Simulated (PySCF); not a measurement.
# SClO2F (sulfuryl chloride fluoride) at 6 levels

We compute a comparison of 6 runs (HF/STO-3G, HF/3-21G, HF/def2-SVP, HF/def2-SVPD, PBE0/def2-SVP, MP2/STO-3G) of SClO2F (sulfuryl chloride fluoride). Input form: a Python script.

Program for the calculation: PySCF 2.14.0.

**1. Starting point**

The species is SClO2F (5 atoms), meant as a singlet with charge 0. SMILES: `O=S(=O)(F)Cl`. Geometry: relaxed at PBE0-D4/def2-TZVP.

Bond lengths: O1–S2 1.410 Å, S2–O3 1.410 Å, S2–F4 1.551 Å, S2–Cl5 1.994 Å. Angles: O1–S2–O3 123.8°, O1–S2–F4 107.1°, O1–S2–Cl5 108.9°, O3–S2–F4 107.1°, O3–S2–Cl5 108.9°, F4–S2–Cl5 97.8°.

**2. Energy and forces at HF/STO-3G (run 1)**

Input file run.py:

```python
# O=S(=O)(F)Cl
import pyscf.grad
from pyscf import gto

molecule = gto.M(
    atom='''
O   -0.123540  -0.162690   1.503010
S    0.100210  -0.145140   0.111160
O    1.158000  -0.828940  -0.522160
F   -1.214690  -0.608760  -0.568390
Cl   0.080010   1.745540  -0.523620
''',
    verbose=4,
    basis='sto-3g',
    max_memory=1860,
    charge=0,
)

mf = molecule.RHF()
mf.conv_tol = 1e-10
mf.kernel()
if not mf.converged:
    mf = mf.newton().run(mf.mo_coeff, mf.mo_occ)

energy = mf.e_tot
print('E = %.10f Eh' % energy)
grad = mf.Gradients().kernel()
mf.analyze()
```

Launch:

```sh
OMP_NUM_THREADS=1 python run.py
```

Log:

```text
PySCF version 2.14.0

[... 78 lines left out ...]
Two-electron Energy =                  763.322878673777836
[... 6 lines left out ...]
MO #3   energy= -26.0224094805537  occ= 2
[... 4 lines left out ...]
MO #8   energy= -7.84443407177019  occ= 2
[... 4 lines left out ...]
MO #13  energy= -6.83674988397639  occ= 2
[... 4 lines left out ...]
MO #18  energy= -0.83795114082123  occ= 2
[... 4 lines left out ...]
MO #23  energy= -0.530524279317678 occ= 2
[... 4 lines left out ...]
MO #28  energy= -0.383467277444155 occ= 2
[... 4 lines left out ...]
MO #33  energy= 0.629295915875684  occ= 0
[... 41 lines left out ...]
Dipole moment(X, Y, Z, Debye): -0.92224, -0.89096, -0.29052
```

Wall time 3.9 s (1 thread of Intel Xeon at 2.50GHz (Skylake/Cascade Lake), shared host); peak memory 0.12 GiB.

**3. Energy and forces at HF/3-21G (run 2)**

Input file input.py:

```python
# O=S(=O)(F)Cl
from pyscf import gto

system = gto.Mole()
system.atom = '''
O     -0.233457    -0.307440     2.840277
S      0.189369    -0.274275     0.210062
O      2.188303    -1.566470    -0.986739
F     -2.295431    -1.150390    -1.074101
Cl     0.151197     3.298593    -0.989498
'''
system.max_memory = 1860
system.charge = 0
system.basis = '3-21g'
system.verbose = 4
system.unit = 'bohr'
system.build()

mf = system.RHF()
mf.conv_tol = 1e-10
mf.kernel()
if not mf.converged:
    mf = mf.newton().run(mf.mo_coeff, mf.mo_occ)

energy = mf.e_tot
print('E(%s) = %.9f' % ('HF', energy))
grad = mf.nuc_grad_method().kernel()
dip = mf.dip_moment()
pop, q = mf.mulliken_pop()
```

Launch:

```sh
OMP_NUM_THREADS=1 python input.py
```

Log:

```text
PySCF version 2.14.0

[... 61 lines left out ...]
converged SCF energy = -1100.30866198523
[... 12 lines left out ...]
Dipole moment(X, Y, Z, Debye): -0.62447,  1.07823, -0.74994
[... 59 lines left out ...]
charge of    4Cl =     -0.12018
```

Wall time 2.4 s (1 thread of Intel Xeon at 2.50GHz (Skylake/Cascade Lake), shared host); peak memory 0.12 GiB.

Run 3 isn't shown in full; the table further down has it.

**4. Energy and gradient at HF/def2-SVPD (run 4)**

Input file geometry.xyz:

```xyz
5

O     -0.123540    -0.162690     1.503010
S      0.100210    -0.145140     0.111160
O      1.158000    -0.828940    -0.522160
F     -1.214690    -0.608760    -0.568390
Cl     0.080010     1.745540    -0.523620
```

Input file input.py:

```python
# O=S(=O)(F)Cl
from pyscf import gto

mol = gto.Mole()
mol.atom = 'geometry.xyz'
mol.max_memory = 1860
mol.spin = 0
mol.basis = 'def2-svpd'
mol.charge = 0
mol.verbose = 3
mol.build()

mf = mol.RHF()
mf.conv_tol = 1e-10
mf.kernel()
if not mf.converged:
    mf = mf.newton().run(mf.mo_coeff, mf.mo_occ)

e_final = mf.e_tot
print('E = %.10f Eh' % e_final)
grad = mf.nuc_grad_method().kernel()
mf.analyze()
```

Launch:

```sh
OMP_NUM_THREADS=1 python input.py
```

Log:

```text
converged SCF energy = -1105.63498852338
[... 12 lines left out ...]
MO #3   energy= -26.4060551577075  occ= 2
[... 14 lines left out ...]
MO #18  energy= -0.950770963145778 occ= 2
[... 14 lines left out ...]
MO #33  energy= 0.0989135209049604 occ= 0
[... 14 lines left out ...]
MO #48  energy= 0.312942163285395  occ= 0
[... 14 lines left out ...]
MO #63  energy= 0.562553889340934  occ= 0
[... 14 lines left out ...]
MO #78  energy= 0.936768157064985  occ= 0
[... 14 lines left out ...]
MO #93  energy= 1.43784679024505   occ= 0
[... 14 lines left out ...]
MO #108 energy= 2.53247815069089   occ= 0
[... 14 lines left out ...]
MO #123 energy= 4.01508944463023   occ= 0
[... 6 lines left out ...]
Dipole moment(X, Y, Z, Debye): -0.71576,  1.66567, -1.00098
```

Run time: 33 s. Hardware: 1 thread of Intel Xeon at 2.50GHz (Skylake/Cascade Lake), shared host; peak memory 0.34 GiB.

Run 5 isn't shown in full; the table further down has it.

**5. Energy and gradient at MP2/STO-3G (run 6)**

Input file job.py:

```python
from pyscf import gto, mp

molecule = gto.Mole()
molecule.atom = '''
O     -0.233457    -0.307440     2.840277
S      0.189369    -0.274275     0.210062
O      2.188303    -1.566470    -0.986739
F     -2.295431    -1.150390    -1.074101
Cl     0.151197     3.298593    -0.989498
'''
molecule.max_memory = 1860
molecule.unit = 'bohr'
molecule.basis = 'sto-3g'
molecule.charge = 0
molecule.verbose = 3
molecule.build()

mf = molecule.RHF()
mf.conv_tol = 1e-10
mf.kernel()
if not mf.converged:
    mf = mf.newton().run(mf.mo_coeff, mf.mo_occ)

pt = mp.MP2(mf, frozen=13).run()
energy = pt.e_tot
print('E(%s) = %.9f' % ('MP2', energy))
grad = pt.nuc_grad_method().kernel()
mf.analyze()
```

Launch:

```sh
OMP_NUM_THREADS=1 python job.py
```

Log:

```text
converged SCF energy = -1093.03372668811
E(RMP2) = -1093.19662344782  E_corr = -0.162896759710073
E(SCS-RMP2) = -1093.19593916439  E_corr = -0.162212476280834
E(MP2) = -1093.196623448
--------------- RMP2 gradients ---------------
         x                y                z
0 O     0.0384571349     0.0037488249    -0.2268695000
1 S     0.0060283479    -0.0115142245     0.0075857111
2 O    -0.1712536051     0.1127749317     0.1045172480
3 F     0.1205534720     0.0372961212     0.0640173920
4 Cl     0.0062146503    -0.1423056533     0.0507491490
----------------------------------------------
**** MO energy ****
MO #1   energy= -103.706675494356  occ= 2
MO #2   energy= -91.3620843415477  occ= 2
MO #3   energy= -26.0224096658687  occ= 2
MO #4   energy= -20.214640228739   occ= 2
MO #5   energy= -20.2146288564535  occ= 2
MO #6   energy= -10.3998332398593  occ= 2
MO #7   energy= -9.20465031105233  occ= 2
MO #8   energy= -7.8444339934512   occ= 2
MO #9   energy= -7.83721692403512  occ= 2
MO #10  energy= -7.83708512624059  occ= 2
MO #11  energy= -6.84076590235406  occ= 2
MO #12  energy= -6.83805366172904  occ= 2
MO #13  energy= -6.83674993575042  occ= 2
MO #14  energy= -1.65621560763675  occ= 2
MO #15  energy= -1.46298508303221  occ= 2
MO #16  energy= -1.35770097246936  occ= 2
MO #17  energy= -1.1103445212558   occ= 2
MO #18  energy= -0.837951217640559 occ= 2
MO #19  energy= -0.72965036512623  occ= 2
MO #20  energy= -0.674351117970066 occ= 2
MO #21  energy= -0.651271245126372 occ= 2
MO #22  energy= -0.563790578222012 occ= 2
MO #23  energy= -0.530524283086084 occ= 2
MO #24  energy= -0.445611778524486 occ= 2
MO #25  energy= -0.442912597724741 occ= 2
MO #26  energy= -0.415748477924348 occ= 2
MO #27  energy= -0.393037050222613 occ= 2
MO #28  energy= -0.383467253432133 occ= 2
MO #29  energy= -0.377456924637904 occ= 2
MO #30  energy= 0.177362086765931  occ= 0
MO #31  energy= 0.325028028545583  occ= 0
MO #32  energy= 0.476869166642732  occ= 0
MO #33  energy= 0.629295780687307  occ= 0
 ** Mulliken atomic charges  **
charge of    0O =     -0.50557
charge of    1S =      1.49334
charge of    2O =     -0.50557
charge of    3F =     -0.19872
charge of    4Cl =     -0.28348
Dipole moment(X, Y, Z, Debye): -0.92225, -0.89097, -0.29052
```

Wall time 4.5 s (1 thread of Intel Xeon at 2.50GHz (Skylake/Cascade Lake), shared host); peak memory 0.13 GiB.

**6. Overview of the runs**

```tsv
run	level	integration grid	frozen core orbitals	energy (Eh)	dipole moment (D) of the reference	HOMO energy (eV)	LUMO energy (eV)	wall time
1	HF/STO-3G	–	–	-1093.033727	1.31	-10.27	4.83	3.9 s
2	HF/3-21G	–	–	-1100.308662	1.45	-14.42	0.79	2.4 s
3	HF/def2-SVP	–	–	-1105.595121	2.01	-13.99	2.41	9.6 s
4	HF/def2-SVPD	–	–	-1105.634989	2.07	-14.07	1.26	33 s
5	PBE0/def2-SVP	5	–	-1107.594061	1.49	-9.90	-1.77	37 s
6	MP2/STO-3G	–	13	-1093.196623	1.31	-10.27	4.83	4.5 s
```

**7. Summary of results**

| quantity | value |
| --- | --- |
| run 6: total energy | -1093.19662 Eh |
| run 6: dipole moment (Hartree–Fock density) | 1.31 D |
| run 6: HOMO energy (Hartree–Fock orbitals) | -10.27 eV |
| run 6: LUMO energy (Hartree–Fock orbitals) | 4.83 eV |
| run 6: HOMO–LUMO gap (Hartree–Fock orbitals) | 15.10 eV |
| run 6: correlation energy (13 core orbitals frozen) | -162.9 mEh |
| run 6: largest force on an atom | 11.835 eV/Å |

**Reading.** Over runs 1, 2, 3, 4, 5 the dipole moment (its size) runs from 1.31 D (HF/STO-3G) to 2.07 D (HF/def2-SVPD). Over runs 1, 2, 3, 4, 5 the HOMO–LUMO gap runs from 8.13 eV (PBE0/def2-SVP) to 16.40 eV (HF/def2-SVP). Exact exchange widens orbital gaps. In runs 1, 6 the basis is minimal, so the values are rough. All runs together took 90 s, the longest 37 s.
